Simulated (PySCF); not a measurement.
# PBE/def2-TZVPP run of [NH4]+ (SMILES [NH4+])

What is the vertical singlet–triplet gap of [NH4]+ at PBE/def2-TZVPP? The job is set up through a Python script.

Program for the calculation: PySCF 2.14.0.

5 further runs of the same task are left out: 1 that didn't finish, 4 set aside as unsound or not needed. Runs told in other sessions of the task aren't counted.

**1. The structure to begin with**

[NH4]+: 5 atoms, total charge +1, spin state singlet. SMILES: `[NH4+]`. The coordinates come from a GFN2-xTB relaxation.

Bond lengths: N1–H2 1.030 Å, N1–H3 1.029 Å, N1–H4 1.030 Å, N1–H5 1.030 Å. Angles: H2–N1–H3 109.5°, H2–N1–H4 109.4°, H2–N1–H5 109.5°, H3–N1–H4 109.5°, H3–N1–H5 109.4°, H4–N1–H5 109.5°.

**2. The energy at PBE/def2-TZVPP**

start.xyz

```xyz
5
H4N
N      0.000080     0.000050    -0.000010
H      0.455870    -0.450720     0.805650
H     -0.977900     0.217540     0.236550
H      0.024080    -0.637350    -0.808220
H      0.497880     0.870480    -0.233970
```

run.py

```python
# [NH4+]
from pyscf import gto, dft

mol = gto.M(
    atom='start.xyz',
    verbose=3,
    charge=1,
    basis='def2-tzvpp',
    max_memory=1860,
)

mf = dft.RKS(mol, xc='pbe')
mf.grids.level = 5
mf.conv_tol = 1e-10
mf.kernel()
if not mf.converged:
    mf = mf.newton().run(mf.mo_coeff, mf.mo_occ)

e_tot = mf.e_tot
print('Final energy', e_tot)
```

The run is started by

```
OMP_NUM_THREADS=1 python run.py
```

The program printed:

```text
converged SCF energy = -56.8488555701364
Final energy -56.848855570136394
```

Run time: 4.8 s. Hardware: 1 thread of Arm Neoverse V2, shared host; peak memory 0.4 GiB.

**3. The triplet at the same level**

job.py

```python
from pyscf import gto, dft

system = gto.Mole()
system.atom = '''
N        0.000080       0.000050      -0.000010
H        0.455870      -0.450720       0.805650
H       -0.977900       0.217540       0.236550
H        0.024080      -0.637350      -0.808220
H        0.497880       0.870480      -0.233970
'''
system.basis = 'def2-tzvpp'
system.spin = 2
system.verbose = 4
system.charge = 1
system.max_memory = 1860
system.build()

ks = dft.UKS(system)
ks.xc = 'pbe'
ks.conv_tol = 1e-10
ks.grids.level = 5
ks.kernel()
if not ks.converged:
    ks = ks.newton().run(ks.mo_coeff, ks.mo_occ)

e_final = ks.e_tot
print(f'total energy: {e_final:.8f} hartree')
```

The run is started by

```
OMP_NUM_THREADS=1 python job.py
```

The program printed:

```text
PySCF version 2.14.0

[... 56 lines left out ...]
[... the frontier-level lines of each cycle are left out ...]
[... 13 lines left out ...]
[... 17 lines left out ...]
[... 17 lines left out ...]
[... 17 lines left out ...]
[... 17 lines left out ...]
[... 17 lines left out ...]
[... 17 lines left out ...]
[... 17 lines left out ...]
[... 5 lines left out ...]

cycle= 25 E= -56.3288733945074  delta_E= 6.27e-09  |g|= 1.23e-05  |ddm|= 0.00292


cycle= 26 E= -56.3288733916083  delta_E= 2.9e-09  |g|= 3.82e-06  |ddm|= 0.00415


cycle= 27 E= -56.3288733915842  delta_E= 2.41e-11  |g|= 1.21e-06  |ddm|= 0.000347


Extra cycle  E= -56.3288733915837  delta_E= 4.55e-13  |g|= 1.34e-06  |ddm|= 1.2e-05
converged SCF energy = -56.3288733915837  <S^2> = 2.0021986  2S+1 = 3.0014654
total energy: -56.32887339 hartree
```

It took 24 s on 1 thread of Arm Neoverse V2, shared host; peak memory 0.42 GiB.

**4. Results**

At PBE/def2-TZVPP:

| quantity | value |
| --- | --- |
| singlet: total energy | -56.84886 Eh |
| singlet: HOMO energy | -20.94 eV |
| singlet: LUMO energy | -6.81 eV |
| singlet: HOMO–LUMO gap | 14.12 eV |
| triplet: total energy | -56.32887 Eh |
| triplet: HOMO energy (highest over α and β) | -9.11 eV |
| triplet: ⟨S²⟩ | 2.002 |
| vertical energy of the triplet above the singlet | 14.149 eV |

In words: At this shape the triplet lies 14.15 eV (326 kcal/mol) above the singlet. Mulliken charges (triplet) run from +0.04 on H4 to +0.72 on N1; they depend strongly on the basis.
